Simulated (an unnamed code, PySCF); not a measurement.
Dimer: H2O (SMILES O) (first 3 atoms) with ClF (SMILES FCl); geometry from B3LYP-D3(BJ)/def2-TZVP, rigid monomers moved along the line of their centres of mass till O1···Cl5 is 2.82 Å.
(charge 0, multiplicity 1):
```tsv
atom	x (Å)	y (Å)	z (Å)
O	-0.3291	0.4642	0.0271
H	-0.7149	-0.3333	-0.3545
H	0.5468	0.5502	-0.3677
F	0.4476	-0.5817	4.3198
Cl	0.1442	-0.1718	2.7295
```

Counterpoise-corrected where a basis set is named; no monomer relaxation. Rows marked so take none.

Cores are frozen in the correlated methods. Rows in 3-21G carry no dispersion term and start afresh at each structure.

The values were computed with the unnamed code; PySCF for 3-21G rows. Values without a source in brackets are computed.

Problem. Predict the interaction energy from CCSD/aug-cc-pV(D+d)Z.

Solution. -4.0 kcal/mol

Problem. Predict the interaction energy from B3LYP/3-21G (no counterpoise).

Solution. -9.9 kcal/mol

Problem. What is the computed interaction energy (HF/aug-cc-pV(D+d)Z)?

Solution. -3.5 kcal/mol
